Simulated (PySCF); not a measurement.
Geometry:
```csv
atom,x (Å),y (Å),z (Å)
C1,1.716,0.551,0.360
N2,0.283,0.544,0.239
C3,-0.501,-0.576,0.181
C4,-1.806,-0.184,-0.032
C5,-1.808,1.234,-0.112
C6,-0.503,1.650,0.056
H7,2.047,1.505,0.792
H8,2.212,0.418,-0.615
H9,2.041,-0.257,1.031
H10,-0.066,-1.567,0.300
H11,-2.667,-0.846,-0.109
H12,-2.669,1.882,-0.263
H13,-0.069,2.648,0.062
```

Geometry: PBE0-D3(BJ)/def2-SVP; GIAO shifts from PySCF 2.14, gas phase, non-relativistic, averaged over equivalent atoms.

At PBE0/6-31G (68 basis functions, 4.3 s wall time on 1 thread of an Arm Neoverse V2, shared host):
| atoms | δ (ppm) |
| --- | --- |
| C3/C6 | 116.4 |
| C4/C5 | 107.2 |
| C1 | 35.4 |
| N2 | 144.1 |
| H10/H13 | 6.35 |
| H11/H12 | 6.04 |
| H7/H8/H9 | 3.55 |

Chemical shifts δ = σref − σ; ¹³C (σref 199.54) and ¹H (σref 32.61) against TMS; NH3 for ¹⁵N (σref 260.69), all at this level.

**Question.** Estimate the result of repeating the calculation with PBE0/def2-SVP.

**Answer.** 
```json
{"atoms": "C3/C6", "δ at PBE0/def2-SVP": "117.0", "change": "+0.6"}
{"atoms": "C4/C5", "δ at PBE0/def2-SVP": "107.8", "change": "+0.6"}
{"atoms": "C1", "δ at PBE0/def2-SVP": "34.5", "change": "-0.9"}
{"atoms": "N2", "δ at PBE0/def2-SVP": "159.5", "change": "+15.4"}
{"atoms": "H10/H13", "δ at PBE0/def2-SVP": "6.17", "change": "-0.18"}
{"atoms": "H11/H12", "δ at PBE0/def2-SVP": "5.98", "change": "-0.06"}
{"atoms": "H7/H8/H9", "δ at PBE0/def2-SVP": "3.29", "change": "-0.26"}
```

δ = σ(ref) − σ, references computed at the same level: ¹³C (193.72 ppm) and ¹H (31.34 ppm) vs TMS; NH3 for ¹⁵N (269.84 ppm).

The largest change is at N2 (pyrrole-type ring nitrogen). Cost: 119 basis functions, 8.6 s wall time on 1 thread of an Arm Neoverse V2, shared host. The order of the carbon signals is the same at both levels.

Experimental scales use liquid or dissolved standards, which lie at an offset from isolated NH3 (liquid NH3: subtract about 20 ppm).
